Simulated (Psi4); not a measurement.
# C3H6O3 (1,3,5-trioxane) at TPSS/def2-SVP

Aim: the energy change on altering one bond length of C3H6O3 (1,3,5-trioxane) at TPSS/def2-SVP, from 2 runs. 

Program for the calculation: Psi4 1.11.

## 1. The molecule

C3H6O3 has 12 atoms, charge 0, and is taken as a singlet. SMILES: `C1OCOCO1`. Geometry: relaxed at PBE0-D4/def2-TZVP.

Bond lengths: C1–O2 1.406 Å, O2–C3 1.406 Å, C3–O4 1.398 Å, O4–C5 1.404 Å, C1–O6 1.398 Å, C5–O6 1.404 Å, C1–H7 1.100 Å, C1–H8 1.090 Å, C3–H9 1.090 Å, C3–H10 1.100 Å, C5–H11 1.097 Å, C5–H12 1.097 Å. Some angles: C1–O2–C3 110.4°, O2–C1–O6 110.7°, O2–C3–O4 110.7°, C3–O4–C5 110.4°, O4–C5–O6 110.9°, C1–O6–C5 110.4°, O2–C1–H7 109.9°, O2–C1–H8 108.0°, O6–C1–H7 110.3°, O6–C1–H8 107.8°.

## 2. A single-point energy at TPSS/def2-SVP

Contents of c3h6o3.xyz:

```xyz
12
C3H6O3
C     -0.908600    -0.603100     0.776800
O      0.282700    -0.252400     1.436900
C      1.174400     0.367100     0.543000
O      1.015900    -0.147200    -0.747600
C     -0.237900     0.214400    -1.266900
O     -1.194600     0.309800    -0.243100
H     -0.823100    -1.619600     0.365200
H     -1.720800    -0.556600     1.501700
H      2.189000     0.139800     0.869000
H      1.009000     1.454600     0.542700
H     -0.501500    -0.561900    -1.995500
H     -0.207400     1.199600    -1.748200
```

Contents of c3h6o3.py:

```python
import psi4

psi4.set_memory('1600 MB')
psi4.set_num_threads(1)
psi4.core.set_output_file('run.log', False)

with open('c3h6o3.xyz') as f:
    atoms = ''.join(f.readlines()[2:])
geom = psi4.geometry('0 1\n' + atoms + 'symmetry c1\nno_reorient\nno_com')

options = {'basis': 'def2-SVP', 'reference': 'rks', 'puream': True, 'e_convergence': 1e-09, 'd_convergence': 1e-08, 'scf_type': 'pk', 'dft_radial_points': 99, 'dft_spherical_points': 590}
psi4.set_options(options)

E, wfn = psi4.energy("tpss", return_wfn=True)
psi4.oeprop(wfn, "MAYER_INDICES", "LOWDIN_CHARGES", "DIPOLE", title="TPSS")
print('E =', round(E, 9))
for k, v in sorted(psi4.core.scalar_variables().items()):
    print(f'{k:45s} {v:18.10f}')
```

Command:

```console
python c3h6o3.py
```

run.log, shortened:

```text
[...]
  Running in c1 symmetry.
[...]
  Nuclear repulsion =  272.881803250497001
[...]
  Multiplicity = 1
[...]
  Nalpha       = 24
  Nbeta        = 24
[...]
    Number of basis functions: 114
[...]
   @RKS iter   1:  -343.11627510438859   -1.87446e-02   6.29758e-03 DIIS/ADIIS
[...]
   @RKS iter  11:  -343.35419680098261   -4.41105e-11   5.27641e-09 DIIS
[...]
    Orbital Energies [Eh]
    ---------------------
    Doubly Occupied:
       1A    -18.910979     2A    -18.910927     3A    -18.895037
       4A    -10.105494     5A    -10.100135     6A    -10.100110
       7A     -1.046003     8A     -0.948818     9A     -0.941358
      10A     -0.664768    11A     -0.662086    12A     -0.528624
      13A     -0.508258    14A     -0.495505    15A     -0.471082
      16A     -0.413477    17A     -0.412708    18A     -0.386632
      19A     -0.359967    20A     -0.321796    21A     -0.305279
      22A     -0.254811    23A     -0.232835    24A     -0.217957
[...]
  @RKS Final Energy:  -343.35419680098261
   => Energetics <=
    Nuclear Repulsion Energy =            272.8818032504970006
    One-Electron Energy =               -1009.6591458077213019
    Two-Electron Energy =                 437.8404863102568925
    DFT Exchange-Correlation Energy =     -44.4173405540152118
    Empirical Dispersion Energy =           0.0000000000000000
    VV10 Nonlocal Energy =                  0.0000000000000000
    Total Energy =                       -343.3541968009826064
[...]
 Multipole Moments:
 ------------------------------------------------------------------------------------
     Multipole            Electronic (a.u.)      Nuclear  (a.u.)        Total (a.u.)
 ------------------------------------------------------------------------------------
 L = 1.  Multiply by 2.5417464519 to convert [e a0] to [Debye]
 Dipole X            :         -1.8396197            1.7850353           -0.0545844
 Dipole Y            :          1.5458106           -1.4968521            0.0489585
 Dipole Z            :         -6.7489318            6.4664538           -0.2824779
 Magnitude           :                                                    0.2918393
[...]
```

Standard output:

```text
E = -343.354196801
CURRENT ENERGY                                   -343.3541968010
CURRENT REFERENCE ENERGY                         -343.3541968010
DD SOLVATION ENERGY                                 0.0000000000
DFT FUNCTIONAL TOTAL ENERGY                      -343.3541968010
DFT TOTAL ENERGY                                 -343.3541968010
DFT VV10 ENERGY                                     0.0000000000
DFT XC ENERGY                                     -44.4173405540
GRID ELECTRONS ALPHA                               24.0000012321
GRID ELECTRONS BETA                                24.0000012321
GRID ELECTRONS TOTAL                               48.0000024643
NUCLEAR REPULSION ENERGY                          272.8818032505
ONE-ELECTRON ENERGY                             -1009.6591458077
PCM POLARIZATION ENERGY                             0.0000000000
PE ENERGY                                           0.0000000000
SCF ITERATION ENERGY                             -343.3541968010
SCF ITERATIONS                                     11.0000000000
SCF TOTAL ENERGY                                 -343.3541968010
TWO-ELECTRON ENERGY                               437.8404863103
XC GRID RADIAL POINTS                              99.0000000000
XC GRID SPHERICAL POINTS                          590.0000000000
XC GRID TOTAL POINTS                           651747.0000000000
```

Run time: 70 s. Hardware: 1 thread of Intel Xeon Platinum 8488C (Sapphire Rapids), shared host; peak memory 0.7 GiB.

## 3. The distorted shape: energy and forces at TPSS/def2-SVP

Contents of calc.in:

```
memory 1600 MB

molecule {
  0 1
  C
  O 1 r2
  C 2 r3 1 a3
  O 3 r4 2 a4 1 d4
  C 4 r5 3 a5 2 d5
  O 1 r6 2 a6 3 d6
  H 1 r7 6 a7 5 d7
  H 1 r8 6 a8 5 d8
  H 3 r9 4 a9 5 d9
  H 3 r10 9 a10 4 d10
  H 5 r11 4 a11 3 d11
  H 5 r12 11 a12 4 d12

  r2 = 1.406385
  r3 = 1.406402
  a3 = 110.40068
  r4 = 1.398312
  a4 = 110.65593
  d4 = -31.98261
  r5 = 1.404436
  a5 = 110.351
  d5 = 67.17838
  r6 = 1.398348
  a6 = 110.65779
  d6 = -31.91453
  r7 = 2.42
  a7 = 110.2593
  d7 = -54.63923
  r8 = 1.089638
  a8 = 107.75263
  d8 = -175.02147
  r9 = 1.089658
  a9 = 107.75526
  d9 = -175.00184
  r10 = 1.100006
  a10 = 110.26197
  d10 = -120.38695
  r11 = 1.096807
  a11 = 106.13792
  d11 = -153.21835
  r12 = 1.096904
  a12 = 110.54291
  d12 = 121.21738
  symmetry c1
}

set globals {
  basis                def2-SVP
  puream               true
  e_convergence        1e-09
  d_convergence        1e-08
  scf_type             pk
  dft_radial_points    99
  dft_spherical_points 590
}

E, wfn = gradient("tpss", return_wfn=True)
oeprop(wfn, "DIPOLE", "MAYER_INDICES", "MULLIKEN_CHARGES")
print_variables()
```

Command:

```console
psi4 calc.in calc.out -n 1
```

calc.out, shortened:

```text
[...]
  Running in c1 symmetry.
[...]
  Nuclear repulsion =  268.714108480140339
[...]
  Multiplicity = 1
[...]
  Nalpha       = 24
  Nbeta        = 24
[...]
    Number of basis functions: 114
[...]
   @RKS iter   1:  -342.86249072098559    1.02461e-02   6.86426e-03 ADIIS/DIIS
[...]
   @RKS iter  14:  -343.21421686911498   -4.04725e-11   8.28352e-09 DIIS
[...]
    Orbital Energies [Eh]
    ---------------------
    Doubly Occupied:
       1A    -18.956888     2A    -18.949016     3A    -18.929707
       4A    -10.148827     5A    -10.125082     6A    -10.124012
       7A     -1.075440     8A     -0.981439     9A     -0.971491
      10A     -0.685668    11A     -0.682031    12A     -0.541711
      13A     -0.535929    14A     -0.507786    15A     -0.476054
      16A     -0.438157    17A     -0.417226    18A     -0.405955
      19A     -0.362575    20A     -0.342506    21A     -0.324732
      22A     -0.276144    23A     -0.257463    24A     -0.195562
[...]
  @RKS Final Energy:  -343.21421686911498
   => Energetics <=
    Nuclear Repulsion Energy =            268.7141084801403395
    One-Electron Energy =               -1000.1725627897521917
    Two-Electron Energy =                 432.4215578679849727
    DFT Exchange-Correlation Energy =     -44.1773204274880982
    Empirical Dispersion Energy =           0.0000000000000000
    VV10 Nonlocal Energy =                  0.0000000000000000
    Total Energy =                       -343.2142168691149777
[...]
  -Total Gradient:
     Atom            X                  Y                   Z
    ------   -----------------  -----------------  -----------------
       1       -0.013030772949     0.011785819776    -0.020706111988
       2        0.010706561529    -0.012914050401     0.033268904449
       3        0.006201210471     0.012953984505    -0.006202075397
       4        0.002552582660     0.002747645154    -0.002456635882
       5        0.004365850461     0.015602754365    -0.002811181329
       6        0.021924871236    -0.022936949520     0.003692814635
       7       -0.036906413252     0.000382587581    -0.010955376994
       8        0.011688864627    -0.009945778366     0.007989082508
       9        0.003103662732    -0.000505827129    -0.006423690094
      10       -0.008836084613    -0.000616961655    -0.001018567912
      11        0.004289350884    -0.001578329563     0.005241016419
      12       -0.006048333940     0.005016798144     0.000377907480
[...]
```

Run time: 97 s. Hardware: 1 thread of Intel Xeon Platinum 8488C (Sapphire Rapids), shared host; peak memory 0.69 GiB.

## 4. Results

Level: TPSS/def2-SVP.

| quantity | value |
| --- | --- |
| first shape: total energy | -343.35420 Eh |
| first shape: dipole moment | 0.74 D |
| first shape: HOMO energy | -5.93 eV |
| first shape: LUMO energy | 1.45 eV |
| first shape: HOMO–LUMO gap | 7.38 eV |
| distorted shape: total energy | -343.21422 Eh |
| distorted shape: dipole moment | 3.33 D |
| distorted shape: HOMO energy | -5.32 eV |
| distorted shape: LUMO energy | -3.12 eV |
| distorted shape: HOMO–LUMO gap | 2.20 eV |
| distorted shape: largest force on an atom | 1.980 eV/Å |
| energy change with the C1–H7 bond stretched from 1.100 to 2.420 Å | 3.809 eV |

In words: One bond (distorted shape) is far stretched, which a spin-restricted single reference describes badly; a broken-symmetry solution may lie lower. With the C1–H7 bond stretched from 1.100 to 2.420 Å the energy rises by 3.81 eV (368 kJ/mol). The first shape isn't relaxed at this level, so the change isn't measured from a minimum. A restricted reference can't describe the breaking bond well at this length.
